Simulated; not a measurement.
# C3H10O2: geometry at several levels

Wanted for C3H10O2: geometry at several levels.

Method: the levels named in each step.

## (1) Starting point

Bond lengths: C1–C2 1.523 Å, C2–O3 1.413 Å, C4–O5 1.403 Å, C1–H6 1.089 Å, C1–H7 1.086 Å, C1–H8 1.087 Å, C2–H9 1.100 Å, C2–H10 1.092 Å, O3–H11 0.964 Å, C4–H12 1.096 Å, C4–H13 1.096 Å, C4–H14 1.090 Å, O5–H15 0.969 Å. Angles (14 of 20 angles, heavy atoms first): C1–C2–O3 112.6°, C1–C2–H9 110.0°, C1–C2–H10 110.4°, O3–C2–H9 109.8°, O3–C2–H10 105.3°, C2–C1–H6 110.6°, C2–C1–H7 109.9°, C2–C1–H8 110.2°, C2–O3–H11 108.8°, C4–O5–H15 108.1°, O5–C4–H12 111.7°, O5–C4–H13 111.7°, O5–C4–H14 107.1°, H9–C2–H10 108.6°.

Coordinates:

```xyz
15

C    -2.4515   -0.8634    0.9321
C    -1.3763    0.2105    0.8330
O    -0.0704   -0.3151    0.9605
C     2.2219    1.0697   -1.2280
O     1.4571   -0.0786   -1.4815
H    -2.4373   -1.3302    1.9163
H    -3.4308   -0.4215    0.7735
H    -2.2859   -1.6307    0.1797
H    -1.5432    0.9819    1.5985
H    -1.4010    0.6849   -0.1504
H    -0.0273   -0.8508    1.7604
H     1.5929    1.9235   -0.9509
H     2.9522    0.9013   -0.4279
H     2.7547    1.3087   -2.1481
H     0.9497   -0.2846   -0.6821
```

## (2) A rough first relaxation, PBE-D4/def2-SVP

This run stands in another session on the same molecule. It ended at:

```xyz
15

C    -1.9064   -0.5770    0.3223
C    -1.2070    0.4259    1.2299
O     0.0751   -0.0310    1.6812
C     1.6383    0.6730   -1.3386
O     1.1973   -0.5533   -0.8109
H    -2.1551   -1.5111    0.8707
H    -2.8564   -0.1616   -0.0718
H    -1.2411   -0.8332   -0.5268
H    -1.8472    0.6955    2.1029
H    -1.0027    1.3689    0.6817
H    -0.0646   -0.8718    2.1577
H     0.8686    1.4863   -1.2973
H     2.5584    1.0695   -0.8400
H     1.8897    0.5234   -2.4102
H     0.9578   -0.3978    0.1346
```

## (3) Relaxation, HF/STO-3G

input.yaml reads:

```yaml
crystal:
  periodic: [false, false, false]
  atoms:
    - { symbol: C, position_ang: [-1.90637892, -0.57696731, 0.32230403] }
    - { symbol: C, position_ang: [-1.2070424, 0.42588054, 1.22989783] }
    - { symbol: O, position_ang: [0.07506121, -0.03104388, 1.68121407] }
    - { symbol: C, position_ang: [1.63833658, 0.67295743, -1.33861799] }
    - { symbol: O, position_ang: [1.19733878, -0.55329205, -0.8108901] }
    - { symbol: H, position_ang: [-2.15509169, -1.51109423, 0.87065435] }
    - { symbol: H, position_ang: [-2.85636281, -0.16164105, -0.07179825] }
    - { symbol: H, position_ang: [-1.24107132, -0.83318527, -0.52680817] }
    - { symbol: H, position_ang: [-1.84724596, 0.69553126, 2.10293362] }
    - { symbol: H, position_ang: [-1.00270729, 1.36892755, 0.68171674] }
    - { symbol: H, position_ang: [-0.06456153, -0.87175409, 2.15772907] }
    - { symbol: H, position_ang: [0.86855146, 1.48626764, -1.29733171] }
    - { symbol: H, position_ang: [2.55842893, 1.06947879, -0.84004013] }
    - { symbol: H, position_ang: [1.88971065, 0.52340359, -2.41016786] }
    - { symbol: H, position_ang: [0.95778431, -0.39779894, 0.1345545] }
basis:
  gaussian: { orbitals: STO-3G }
hamiltonian:
  xc: hf
relax:
  f_tol: 0.004
  max_steps: 150
```

Started as:

```console
$ dft run input.yaml --threads 4 --pin off --max-ram 10240MiB --backend cpu --events-out ev --progress --plain --runs-dir out
```

Standard output, shortened:

```text
Warning: RAYON_NUM_THREADS=4 ignored (pool sized by the plan → 4); use --threads N
[...]
Functional definition: HF
[...]
536 factors; integrals over basis functions are off by at most 1.3e-5 eV
[...]
mean field -7229.66051082 eV, -265.6851233327 hartree, gradient 2.5e-5 eV, S^2 0.000000; 0 other end points of the search recorded, 0 dependent functions left out
[...]
reference -7229.66051082 eV, -265.6851233327 hartree; 22, 22 occupied and 13, 13 virtual orbitals, 536 factors
relax step   1: F+E_penalty+E_count = -7229.66051082 eV  Δ(F+E_penalty+E_count) = +0.000e0 eV  max|allowed force component| = 1.873e0 eV/Å  Δτ_max = 0.0000 Å  (23 SCF iters, accepted)
[...]
Atom 7 at    -1.961686    -1.052725    -0.352346 Å, force     0.000091    -0.000173    -0.000030 eV/Å
Atom 8 at    -1.758941     0.713100     2.159298 Å, force     0.000062     0.000100     0.000072 eV/Å
Atom 9 at    -1.547357     1.278487     0.497995 Å, force    -0.000009    -0.000323     0.000194 eV/Å
Atom 10 at     0.081648    -0.646117     1.782468 Å, force    -0.000138     0.000087    -0.000241 eV/Å
Atom 11 at     1.662364     1.725829    -1.350473 Å, force     0.000681    -0.002593     0.000038 eV/Å
Atom 12 at     2.882787     0.733786    -0.543850 Å, force    -0.002035    -0.000590    -0.001660 eV/Å
Atom 13 at     2.664611     0.617570    -2.293387 Å, force    -0.000229    -0.000039     0.000402 eV/Å
Atom 14 at     0.750301    -0.156882    -0.348365 Å, force     0.000232     0.000900     0.000581 eV/Å
Dipole moment:    -0.340710     0.038091     0.506399 e Å
```

Run time: 7.5 s. Hardware: 4 threads of Arm Neoverse V2, shared host; peak memory 0.087 GiB.

Step by step:

| step | energy from step 1 (eV) | largest force component (eV/Å) |
| --- | --- | --- |
| 1 | 0.0000 | 1.8735 |
| 2 | -0.1480 | 0.4327 |
| 3 | -0.1608 | 0.1984 |
| 4 | -0.1662 | 0.1619 |
| 5 | -0.1699 | 0.1337 |
| 6 | -0.1724 | 0.0946 |
| 7 | -0.1744 | 0.0643 |
| 8 | -0.1755 | 0.0532 |
| 9 | -0.1761 | 0.0521 |
| 10 | -0.1768 | 0.0593 |
| 11 | -0.1773 | 0.1183 |
| 12 | -0.1773 | 0.1814 |
| 13 | -0.1779 | 0.0797 |
| 14 | -0.1782 | 0.0160 |
| 15 | -0.1784 | 0.0247 |
| 16 | -0.1780 | 0.1443 |
| 17 | -0.1667 | 0.4191 |
| 18 | -0.1785 | 0.0026 |
| 19 | -0.1787 | 0.0372 |
| 20 | -0.1788 | 0.0607 |
| 21 | -0.1789 | 0.0469 |
| 22 | -0.1791 | 0.0275 |
| 23 | -0.1792 | 0.0462 |
| 24 | -0.1792 | 0.0306 |
| 25 | -0.1792 | 0.0012 |
| 26 | -0.1793 | 0.0040 |
| 27 | -0.1791 | 0.0755 |
| 28 | -0.1793 | 0.0172 |
| 29 | -0.1793 | 0.0099 |
| 30 | -0.1793 | 0.0026 |

Step 1 is the start. Steps 16, 17, 27 were tried and not accepted.

Before: Bond lengths: C1–C2 1.523 Å, C2–O3 1.434 Å, C4–O5 1.406 Å, C1–H6 1.111 Å, C1–H7 1.109 Å, C1–H8 1.109 Å, C2–H9 1.116 Å, C2–H10 1.110 Å, O3–H11 0.976 Å, C4–H12 1.121 Å, C4–H13 1.119 Å, C4–H14 1.111 Å, O5–H15 0.988 Å. Angles (14 of 20 angles, heavy atoms first): C1–C2–O3 112.9°, C1–C2–H9 111.2°, C1–C2–H10 110.5°, O3–C2–H9 110.1°, O3–C2–H10 105.2°, C2–C1–H6 111.2°, C2–C1–H7 111.0°, C2–C1–H8 109.5°, C2–O3–H11 107.5°, C4–O5–H15 107.3°, O5–C4–H12 113.8°, O5–C4–H13 113.6°, O5–C4–H14 108.4°, H9–C2–H10 106.7°.

After: Bond lengths: C1–C2 1.546 Å, C2–O3 1.437 Å, C4–O5 1.427 Å, C1–H6 1.086 Å, C1–H7 1.085 Å, C1–H8 1.086 Å, C2–H9 1.097 Å, C2–H10 1.093 Å, O3–H11 0.989 Å, C4–H12 1.096 Å, C4–H13 1.096 Å, C4–H14 1.092 Å, O5–H15 0.992 Å. Angles (14 of 20 angles, heavy atoms first): C1–C2–O3 113.0°, C1–C2–H9 109.7°, C1–C2–H10 109.7°, O3–C2–H9 110.4°, O3–C2–H10 106.3°, C2–C1–H6 110.7°, C2–C1–H7 109.8°, C2–C1–H8 110.5°, C2–O3–H11 104.9°, C4–O5–H15 104.1°, O5–C4–H12 112.7°, O5–C4–H13 112.7°, O5–C4–H14 108.3°, H9–C2–H10 107.6°.

(Continued in part 2 of 3.)
